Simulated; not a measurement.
Members of the series N+XY, Y = H; each row names its spin state. All species are isolated molecules in the gas phase. One relaxed conformer stands for each flexible species; it need not be the lowest. The singlet of `B[NH+]` relaxed to a dihydrogen complex, with H2 bound side-on to the boron of BNH+, while the triplet keeps a normal BH2 group; its spin-state energy includes this change of bonding. Strings in code marks are SMILES.

Quantity: adiabatic spin-state energy, in eV. The DFT solution of `[NH2+]` is unstable or spin-contaminated; the geometry comes from it. HF references are unrestricted for open shells and restricted for singlets. The restricted reference of `[NH2+]`, `B[NH+]` and `[NH+]S` is unstable towards unrestricted orbitals.

Level 1: frozen-core CCSD(T)/cc-pVTZ // PBE0-D3(BJ)/def2-TZVP
Level 2: frozen-core CCSD(T)/6-31g // PBE0-D3(BJ)/def2-TZVP
Level 3: PBE/cc-pVTZ // PBE0-D3(BJ)/def2-TZVP
Level 4: r2SCAN0/cc-pVTZ // PBE0-D3(BJ)/def2-TZVP

```csv
species,level 2,level 3,level 4
`[NH+]S`: multiplicity 3 minus multiplicity 1,0.47,1.02,0.68
`B[NH+]`: multiplicity 3 minus multiplicity 1,0.72,1.35,0.62
`[NH2+]`: multiplicity 3 minus multiplicity 1,-1.90,-1.55,-1.92
```

### Question
What does level 1 give for each?

### Answer

- `[NH+]S`: multiplicity 3 minus multiplicity 1: 1.24
- `B[NH+]`: multiplicity 3 minus multiplicity 1: 1.12
- `[NH2+]`: multiplicity 3 minus multiplicity 1: -1.30
